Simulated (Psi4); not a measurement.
# PH2 (SMILES [PH2]) at UCCSD/cc-pVTZ

Aim: the energy change on altering one bond length of PH2 at UCCSD/cc-pVTZ, from 2 runs. 

Program for the calculation: Psi4 1.11.

1 further run of the same task is left out (set aside as unsound or not needed).

### 1 The system as given

The species is PH2 (3 atoms), meant as a doublet with charge 0. SMILES: `[PH2]`. Geometry: relaxed at PBE0-D4/def2-TZVP.

Bond lengths: P1–H2 1.424 Å, P1–H3 1.424 Å. Angles: H2–P1–H3 91.5°.

### 2 A single-point energy at UCCSD/cc-pVTZ

input.dat

```
memory 1600 MB

molecule geom {
  0 2
  P      0.99348572    -0.58462457     0.48794618
  H      0.21663820     1.98702812     0.33400909
  H     -1.21012392    -1.40240355    -0.82197417
  units au
  symmetry c1
}

set globals {
  basis           cc-pVTZ
  reference       uhf
  puream          true
  e_convergence   1e-09
  d_convergence   1e-08
  scf_type        pk
  num_frozen_docc 5
  maxiter         100
}

e_tot = energy("ccsd")
print_variables()
```

Run with:

```sh
psi4 -i input.dat -o output.dat -n 1
```

output.dat:

```text
Psi4 1.11 release

   => Loading Basis Set <=

    Name: CC-PVTZ
    Role: ORBITAL
    Keyword: BASIS

         ---------------------------------------------------------
                                   SCF
                              UHF Reference
                        1 Threads,   1525 MiB Core
         ---------------------------------------------------------

  ==> Geometry <==

    Molecular point group: c1
    Full point group: Cs

    Geometry (in Bohr), charge = 0, multiplicity = 2:

       Center              X                  Y                   Z               Mass
    ------------   -----------------  -----------------  -----------------  -----------------
         P            0.101316944322    -0.053817661442    -0.000000000000    30.973761998420
         H           -0.652724852062     2.529205223531     0.000000000000     1.007825032230
         H           -2.461076472049    -0.875212334372    -0.000000000000     1.007825032230

  Running in c1 symmetry.

  Rotational constants: A =      9.02270  B =      8.03923  C =      4.25131 [cm^-1]
  Rotational constants: A = 270493.81645  B = 241010.12881  C = 127451.11773 [MHz]
  Nuclear repulsion =   11.408385686419805

  Charge       = 0
  Multiplicity = 2
  Electrons    = 17
  Nalpha       = 9
  Nbeta        = 8

  ==> Algorithm <==

  SCF Algorithm Type is PK.
  DIIS enabled.
  MOM disabled.
  Fractional occupation disabled.
  Guess Type is SAD.
  Energy threshold   = 1.00e-09
  Density threshold  = 1.00e-08
  Integral threshold = 1.00e-12

  ==> Primary Basis <==

  Basis Set: CC-PVTZ
    Blend: CC-PVTZ
    Number of shells: 24
    Number of basis functions: 62
    Number of Cartesian functions: 69
    Spherical Harmonics?: true
    Max angular momentum: 3

  ==> Integral Setup <==

  Using in-core PK algorithm.
   Calculation information:
      Number of atoms:                   3
      Number of AO shells:              24
      Number of primitives:             76
      Number of atomic orbitals:        69
      Number of basis functions:        62

      Integral cutoff                 1.00e-12
      Number of threads:                 1

  Performing in-core PK
  Using 3816162 doubles for integral storage.
  We computed 45150 shell quartets total.
  Whereas there are 45150 unique shell quartets.

  ==> DiskJK: Disk-Based J/K Matrices <==

    J tasked:                  Yes
    K tasked:                  Yes
    wK tasked:                  No
    Memory [MiB]:             1144
    Schwarz Cutoff:          1E-12

  Minimum eigenvalue in the overlap matrix is 3.5382712729E-03.
  Reciprocal condition number of the overlap matrix is 7.7098276478E-04.
    Using symmetric orthogonalization.

  ==> Pre-Iterations <==

  SCF Guess: Superposition of Atomic Densities via on-the-fly atomic UHF (no occupation information).

   -------------------------
    Irrep   Nso     Nmo
   -------------------------
     A         62      62
   -------------------------
    Total      62      62
   -------------------------

  ==> Iterations <==

                        Total Energy        Delta E     RMS |[F,P]|

   @UHF iter SAD:  -341.38561590666706   -3.41386e+02   0.00000e+00
   @UHF iter   1:  -341.86361274152296   -4.77997e-01   2.55411e-03 ADIIS/DIIS
   @UHF iter   2:  -341.88347302240209   -1.98603e-02   8.19648e-04 ADIIS/DIIS
   @UHF iter   3:  -341.88604010323849   -2.56708e-03   3.27684e-04 ADIIS/DIIS
   @UHF iter   4:  -341.88678756455562   -7.47461e-04   8.34314e-05 DIIS
   @UHF iter   5:  -341.88684165111499   -5.40866e-05   2.39622e-05 DIIS
   @UHF iter   6:  -341.88684622481503   -4.57370e-06   8.07634e-06 DIIS
   @UHF iter   7:  -341.88684678709893   -5.62284e-07   2.04971e-06 DIIS
   @UHF iter   8:  -341.88684682014258   -3.30436e-08   4.43853e-07 DIIS
   @UHF iter   9:  -341.88684682170555   -1.56297e-09   1.01882e-07 DIIS
   @UHF iter  10:  -341.88684682178967   -8.41283e-11   1.84056e-08 DIIS
   @UHF iter  11:  -341.88684682179189   -2.21689e-12   4.51413e-09 DIIS
  Energy and wave function converged.

  ==> Post-Iterations <==

   @Spin Contamination Metric:   1.873852807E-02
   @S^2 Expected:                7.500000000E-01
   @S^2 Observed:                7.687385281E-01
   @S   Expected:                5.000000000E-01
   @S   Observed:                5.000000000E-01

    Orbital Energies [Eh]
    ---------------------

    Alpha Occupied:

       1A    -79.957863     2A     -7.500957     3A     -5.405450
       4A     -5.391335     5A     -5.389826     6A     -0.854739
       7A     -0.521326     8A     -0.429746     9A     -0.376444

    Alpha Virtual:

      10A      0.143024    11A      0.149330    12A      0.299240
      13A      0.310016    14A      0.391108    15A      0.405373
      16A      0.411565    17A      0.413101    18A      0.420321
[... 14 lines of this table left out ...]
      61A      5.024808    62A      5.603770

    Beta Occupied:

       1A    -79.950721     2A     -7.492477     3A     -5.386550
       4A     -5.386540     5A     -5.372277     6A     -0.785845
       7A     -0.515761     8A     -0.407617

    Beta Virtual:

       9A      0.040730    10A      0.154658    11A      0.155390
      12A      0.301187    13A      0.356266    14A      0.419615
      15A      0.443318    16A      0.466039    17A      0.470876
[... 14 lines of this table left out ...]
      60A      4.478494    61A      5.025047    62A      5.609670

    Final Occupation by Irrep:
              A
    DOCC [     8 ]
    SOCC [     1 ]
    NA   [     9 ]
    NB   [     8 ]

  @UHF Final Energy:  -341.88684682179189

   => Energetics <=

    Nuclear Repulsion Energy =             11.4083856864198054
    One-Electron Energy =                -495.4649914183835904
    Two-Electron Energy =                 142.1697589101718791
    Total Energy =                       -341.8868468217918917
[... 23 lines left out ...]
 Dipole X            :          1.3712292           -1.5940472           -0.2228180
 Dipole Y            :         -0.7283734            0.8467280            0.1183545
 Dipole Z            :          0.0000000            0.0000000            0.0000000
[... 20 lines left out ...]
 OEINTS: Overlap, kinetic, potential, dipole, and quadrupole integrals
[... 85 lines left out ...]
	Frozen core energy     =   -341.79320136533238
[... 25 lines left out ...]
	Nuclear Rep. energy          =     11.40838568641981
	SCF energy                   =   -341.88684682179189
	One-electron energy          =    -19.11258479807089
	Two-electron (AA) energy     =      1.93300655441907
	Two-electron (BB) energy     =      0.91980992378983
	Two-electron (AB) energy     =      4.75773717698281
	Two-electron energy          =      7.61055365519171
	Reference energy             =   -341.88684682179178
[... 1 line left out ...]
	total time  =          2 seconds =       0.03 minutes
            **************************
            *                        *
            *        CCENERGY        *
            *                        *
            **************************

    Nuclear Rep. energy (wfn)     =   11.408385686419805
    SCF energy          (wfn)     = -341.886846821791892
    Reference energy    (file100) = -341.886846821791778

    Input parameters:
    -----------------
    Wave function   =     CCSD
    Reference wfn   =     UHF
    Brueckner       =     No
    Memory (Mbytes) =     1600.0
    Maxiter         =    100
    R_Convergence   =     1.0e-07
    E_Convergence   =     1.0e-09
    Restart         =     Yes
    DIIS            =     Yes
    AO Basis        =     NONE
    ABCD            =     NEW
    Cache Level     =     2
    Cache Type      =     LRU
    Print Level     =     1
    Num. of threads =     1
    # Amps to Print =     10
    Print MP2 Amps? =     No
    Analyze T2 Amps =     No
    Print Pair Ener =     No
    Local CC        =     No
    SCS-MP2         =     False
    SCSN-MP2        =     False
    SCS-CCSD        =     False

MP2 correlation energy -0.1373545064862613
                Solving CC Amplitude Equations
                ------------------------------
  Iter             Energy              RMS        T1Diag      D1Diag    New D1Diag    D2Diag
  ----     ---------------------    ---------   ----------  ----------  ----------   --------
     0        -0.137354506486261    0.000e+00    0.000000    0.000000    0.000000    0.000000
     1        -0.156520339304138    5.562e-02    0.011172    0.000000    0.000000    0.000000
     2        -0.163736245999906    2.106e-02    0.017805    0.000000    0.000000    0.000000
[... 12 lines of this table left out ...]
    15        -0.164148597573722    7.089e-09    0.021103    0.000000    0.000000    0.000000

    Iterations converged.

    Largest TIA Amplitudes:
              2   3        -0.0150100976
              3   6         0.0137198024
              1   1         0.0137166798
              2   7        -0.0132682893
              2  11         0.0105391134
              2   0        -0.0091655041
              2   8        -0.0083139443
              0   3        -0.0082041173
              1   9        -0.0068066718
              1  12         0.0049098891

    Largest Tia Amplitudes:
              1   1         0.0190638850
              2   5        -0.0160510327
              0   2         0.0153780430
              2   2         0.0124828642
              0   4         0.0123192144
              0   6         0.0115597234
              2   4         0.0112821120
              2   6         0.0100006241
              0  11        -0.0088098236
              1  10        -0.0087589481

    Largest TIJAB Amplitudes:
      3   2   8   6         0.0293837543
      3   1   5   3        -0.0291188706
      2   1   8   1         0.0244384573
      3   2   6   3        -0.0242145867
      3   2   5   1         0.0229299705
      3   1   6   1         0.0192019509
      3   1   7   5         0.0179030800
      3   2   6   0        -0.0159526067
      2   1   7   1        -0.0155954266
      2   1   9   8         0.0155086922

    Largest Tijab Amplitudes:
      2   1   5   1        -0.0231047436
      2   0   9   0         0.0140009841
      2   1   4   1        -0.0135689015
      2   1   9   8        -0.0132709690
      2   1   5   3        -0.0132473864
      1   0   8   0         0.0113701267
      2   1   6   1         0.0110553421
      2   1  10   5        -0.0109326097
      2   1  10   4        -0.0092462759
      2   1  10   6         0.0089518836

    Largest TIjAb Amplitudes:
      2   2   1   1        -0.0570702103
      2   2   8   6        -0.0422516552
      2   2   6   9        -0.0392731541
      1   1   1   1        -0.0391741838
      3   0   3   0        -0.0389092623
      3   2   5   1         0.0356998448
      2   2   6   0         0.0318569068
      2   2   1  10         0.0314983676
      2   2   9   1         0.0312796654
      2   0   6   0         0.0282935014

    SCF energy       (wfn)                    = -341.886846821791892
    Reference energy (file100)                = -341.886846821791778

    Opposite-spin MP2 correlation energy      =   -0.113462523417137
    Same-spin MP2 correlation energy          =   -0.023891983069124
    Singles MP2 correlation energy            =   -0.000000000000000
    MP2 correlation energy                    =   -0.137354506486261
      * MP2 total energy                      = -342.024201328278025

    Opposite-spin CCSD correlation energy     =   -0.138838339873902
    Same-spin CCSD correlation energy         =   -0.025310257699820
    Singles CCSD correlation energy           =   -0.000000000000000
    CCSD correlation energy                   =   -0.164148597573722
      * CCSD total energy                     = -342.050995419365506

  Variable Map:
  ----------------------------------------------------------------------------
  "CC D1 DIAGNOSTIC"                      =>       0.000000000000
  "CC D2 DIAGNOSTIC"                      =>       0.000000000000
  "CC NEW D1 DIAGNOSTIC"                  =>       0.000000000000
  "CC T1 DIAGNOSTIC"                      =>       0.021102925593
  "CCSD CORRELATION ENERGY"               =>      -0.164148597574
  "CCSD DOUBLES ENERGY"                   =>      -0.164148597574
  "CCSD ITERATIONS"                       =>      15.000000000000
  "CCSD OPPOSITE-SPIN CORRELATION ENERGY" =>      -0.138838339874
  "CCSD SAME-SPIN CORRELATION ENERGY"     =>      -0.025310257700
  "CCSD SINGLES ENERGY"                   =>      -0.000000000000
  "CCSD TOTAL ENERGY"                     =>    -342.050995419366
  "CURRENT CORRELATION ENERGY"            =>      -0.164148597574
  "CURRENT ENERGY"                        =>    -342.050995419366
  "CURRENT REFERENCE ENERGY"              =>    -341.886846821792
  "DD SOLVATION ENERGY"                   =>       0.000000000000
  "HF KINETIC ENERGY"                     =>     341.863492179793
  "HF POTENTIAL ENERGY"                   =>    -683.750339001585
  "HF TOTAL ENERGY"                       =>    -341.886846821792
  "HF VIRIAL RATIO"                       =>       2.000068315695
  "MP2 CORRELATION ENERGY"                =>      -0.137354506486
  "MP2 DOUBLES ENERGY"                    =>      -0.137354506486
  "MP2 OPPOSITE-SPIN CORRELATION ENERGY"  =>      -0.113462523417
  "MP2 SAME-SPIN CORRELATION ENERGY"      =>      -0.023891983069
  "MP2 SINGLES ENERGY"                    =>      -0.000000000000
  "MP2 TOTAL ENERGY"                      =>    -342.024201328278
  "NUCLEAR REPULSION ENERGY"              =>      11.408385686420
  "ONE-ELECTRON ENERGY"                   =>    -495.464991418384
  "PCM POLARIZATION ENERGY"               =>       0.000000000000
  "PE ENERGY"                             =>       0.000000000000
  "SCF ITERATION ENERGY"                  =>    -341.886846821792
  "SCF ITERATIONS"                        =>      11.000000000000
  "SCF TOTAL ENERGY"                      =>    -341.886846821792
  "TWO-ELECTRON ENERGY"                   =>     142.169758910172

  Array Variable Map:
  ----------------------------------------------------------------------------
  "CURRENT DIPOLE"                        =>      -0.222817996972 ... 0.000000000000 1 by 3
  "SCF DIPOLE"                            =>      -0.222817996972 ... 0.000000000000 1 by 3
  "SCF TOTAL ENERGIES"                    =>    -341.385615906667 ... -341.886846821792 1 by 12

    Psi4 run time: 0:00:07.92
```

Wall time 9.6 s (1 thread of Intel Xeon at 2.70GHz, shared host); peak memory 0.41 GiB.

(Part 1 of 2 ends here.)
